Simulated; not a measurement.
Basis-set extrapolation for C$_{4}$H$_{5}$ClO (`C=C(Cl)C(C)=O`) (PBE0-D4/def2-TZVP geometry, frozen core, the Gaussian-basis code of the program). Multiplicity 1, RHF reference.

|  | def2-TZVPP | def2-QZVPP |
| --- | --- | --- |
| HF | -688.821700 | -688.844646 |
| MP2 correlation | -1.063999 | -1.143226 |
| CCSD(T) correlation | -1.155390 | not run |

Energies in hartree. Use E(X) = E(∞) + A·exp(−7.88·√X) for Hartree–Fock and E(X) = E(∞) + B·X^(−2.97) for correlation, with X = 3 and 4, and add CCSD(T) minus MP2 of the smaller set to the MP2 limit.

Question: What is the CCSD(T) energy at the basis-set limit?

Answer: HF limit: -688.844646 + (-0.022946) × 0.13774 = -688.84781. MP2 limit: -1.143226 + (-0.079227) × 0.74074 = -1.20191. Higher-order term: -1.155390 − (-1.063999) = -0.09139. Total: -690.14111 hartree, 102.9 kcal/mol below CCSD(T)/def2-TZVPP.

Wall-clock times of runs on this molecule (11 atoms): PBE0-D4/def2-TZVPP single point, 3.1 s; CCSD(T)/def2-TZVPP single point, 3.9 min. They ran on 4 threads of Arm Neoverse V2. The hosts were shared, and the program was a development build.
